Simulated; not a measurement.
Reaction (isomerisation): `CCC(=N)F` → `C/C(F)=C/N`

Program: an electronic-structure code. Geometries: PBE0-D4/def2-TZVP. ΔE: electronic, gas phase. CCSD(T)/CBS is the MP2 limit (def2-TZVPP, def2-QZVPP) plus CCSD(T) − MP2 in def2-TZVPP, frozen cores. Each species was taken in one conformer, which may not be the lowest.

`CCC(=N)F`:

Z-matrix (Å, degrees):
```
C
C 1 1.525
H 1 1.092 2 110.9
H 1 1.091 2 110.2 3 -119.6
H 1 1.091 2 111.2 3 120.5
C 2 1.486 1 112.5 3 -60.9
H 2 1.090 1 111.3 3 59.5
H 2 1.095 1 109.8 3 178.9
F 6 1.357 2 111.6 1 -62.4
N 6 1.247 2 126.4 1 117.2
H 10 1.018 6 111.6 2 -179.8
```

`C/C(F)=C/N`:

Z-matrix (Å, degrees):
```
C
C 1 1.477
H 1 1.095 2 111.3
H 1 1.090 2 110.1 3 -120.1
H 1 1.094 2 111.1 3 119.7
F 2 1.362 1 113.4 3 -60.7
C 2 1.328 1 128.8 3 118.2
N 7 1.390 2 125.2 1 -174.5
H 7 1.083 2 118.3 1 0.8
H 8 1.009 7 113.4 2 -16.2
H 8 1.008 7 114.1 2 -145.1
```

```json
{"level": "MP2/def2-TZVPP", "ΔE (kJ/mol)": "54.1"}
{"level": "CCSD/CBS(def2)", "ΔE (kJ/mol)": "47.4"}
```

Problem. What does CCSD(T)/CBS give? (An estimate is asked.)

Solution. Computed: +47.8 kJ/mol. The listed levels differ from it by 6.3, -0.4 kJ/mol.

Largest T1 diagnostic among the species: 0.012.

CCSD(T)/CBS has its own doubt, a few kJ/mol and more with outer-core shells, so smaller differences from it don't rank the levels.

Wall-clock times of runs on species here (11 atoms): PBE0-D4/def2-TZVPP single point (2 runs), 2.1 to 2.2 s each; MP2/def2-QZVPP single point (2 runs), 20 to 25 s each; CCSD(T)/def2-TZVPP single point (2 runs), 80 s to 2.3 min each; PBE0-D4/def2-TZVP vibrational analysis, 2 min. They ran on 4 threads of Arm Neoverse V1 or Intel Xeon Platinum 8259CL. The hosts were shared, so the times are rough. The program was a development build.
